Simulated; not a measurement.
**Basis or method: vertical ionisation to the doublet of SiS**

SiS, singlet; coordinates (Å): Si 0.000 0.000 0.000; S 0.000 0.000 1.930. Quantity: vertical ionisation to the doublet.

Basis 6-31G or cc-pVDZ; geometries are PBE0/def2-TZVP minima. Wave-function levels freeze the cores; HF, MP2 and coupled cluster are restricted for singlets and unrestricted otherwise, Kohn–Sham unrestricted where that lies lower. MRCISD+Q stands on CASSCF in the full valence space. The reference is CCSDT(Q) or full CI (coupled cluster only where its series has nearly closed). Semilocal and hybrid functionals correlate all electrons outside any core potential and usually lie nearer their basis limit than the reference, so part of their error here is the reference's basis and frozen-core error; RPA and the MP2 part of double hybrids freeze the same cores as the reference. None of these values is a measured one. Energies are electronic, without zero-point terms. No spin–orbit coupling and no scalar relativity. The species are chosen: bound, without strong static correlation by their natural occupations or amplitudes, in their lowest spin state as far as vertical gaps and like structures tell, with only the lowest ion state computed, and with a ladder that closes on the reference, so errors are smaller than for species at large; levels whose determinant breaks symmetry or spin markedly are left out.

```tsv
level	6-31G (eV)	cc-pVDZ (eV)
reference	9.689 (full CI)	10.136 (CCSDT(Q))
CCSD(T)	9.707	10.160
CCSDT	9.691	10.144
MRCISD+Q	9.688	10.133
PBE	10.382	10.289
PBE0	10.518	10.432
B3LYP	10.514	10.427
RPA-PBE	9.738	10.206
```

From 6-31G to cc-pVDZ the reference moves by 0.447 eV and PBE by -0.093; the step from CCSD(T) to the reference is -0.018 in the first and -0.024 in the last.

Cost: 30 timed runs behind this (inputs of 2 atoms) needed 0.27 to 52 s of wall time each (median 1.4 s), on one thread of AMD EPYC 7B13 or Arm Neoverse V1. Among them: B3LYP/6-31G (2 runs), 0.42 to 0.78 s each; PBE/6-31G (2 runs), 0.42 to 1.1 s each; PBE0/cc-pVDZ (2 runs), 0.45 to 1.5 s each; B3LYP/cc-pVDZ (2 runs), 0.48 to 2.2 s each; CCSD(T)/cc-pVDZ (2 runs), 0.39 to 4.8 s each; CCSDT(Q)/cc-pVDZ (2 runs), 2 to 11 s each. The times give a sense of scale, and aren't a controlled comparison. The hosts were shared, so the times are rough. The program was a development build.
